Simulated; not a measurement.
Input file:

```yaml
crystal:
  periodic: [false, false, false]
  atoms:
    - {symbol: Ga, position_ang: [0.000000, -0.041654, 0.033962]}
    - {symbol: H, position_ang: [0.000000, 2.131942, -3.766349]}
    - {symbol: H, position_ang: [0.000000, 0.749420, 1.417074]}
basis:
  gaussian: {orbitals: aug-cc-pVDZ}
magnetization: {spin_polarized: true, initial_magnetization: 1}
hamiltonian: {xc: {name: wB97M-V}}
output: {forces: true, orbitals: {seedname: orbitals}}
```

```sh
$ dft run in.yaml --threads 1 --pin off --events-out ev --progress --plain --max-ram 2393MiB
```

Roughly how long does this take on 1 thread of AMD EPYC 9R45, shared host, and how much host memory?

4.5 s wall and 0.22 GiB.

```
  # Of w^i u^j: cxij and so on, Table III.
  gx(w, u) = 1 - cx + cx01*u + cx10*w
  gss(w, u) = css00 + css04*u^4 + css10*w + css20*w^2 + css43*w^4*u^3
  gos(w, u) = cos00 + cos10*w + (cos20 + cos21*u)*w^2 + (cos60 + cos61*u)*w^6
      + integral(e_c_pw_mod_opposite_spin*gos(b97_w_opposite, b97_u_opposite)) + vv10(b, c)
576 factors; integrals over basis functions are off by at most 5.3e-4 eV
216 factors; integrals over basis functions are off by at most 5.6e-5 eV
mean field evaluation 1: about -52401.3341 eV, gradient 7.2e0 eV
mean field evaluation 2: about -52402.4949 eV, gradient 3.5e0 eV
mean field evaluation 4: about -52402.8343 eV, gradient 4.9e-1 eV
mean field evaluation 8: about -52402.8471 eV, gradient 6.4e-2 eV
mean field evaluation 16: about -52402.8476 eV, gradient 4.7e-3 eV
mean field -52402.84755607 eV, -1925.7691277598 hartree, gradient 7.9e-5 eV, S^2 0.750056; 3 other end points of the search recorded, 0 dependent functions left out
the calculation of the forces begins
reference -52402.84763514 eV, -1925.7691306655 hartree; 17, 16 occupied and 37, 38 virtual orbitals, 576 factors
Total energy: -52402.84763514 eV, -1925.7691306655 hartree
Atom 0 at     0.000000    -0.041654     0.033962 Å, force    -0.000000    -0.456418    -0.782539 eV/Å
Atom 1 at     0.000000     2.131942    -3.766349 Å, force     0.000000     0.003623    -0.004772 eV/Å
Atom 2 at     0.000000     0.749420     1.417074 Å, force     0.000000     0.452795     0.787311 eV/Å
Dipole moment:     0.000000    -0.003447    -0.002185 e Å
```

Forces (eV/Å):
```
Ga   0.000 -0.456 -0.783
H    0.000  0.004 -0.005
H    0.000  0.453  0.787
```
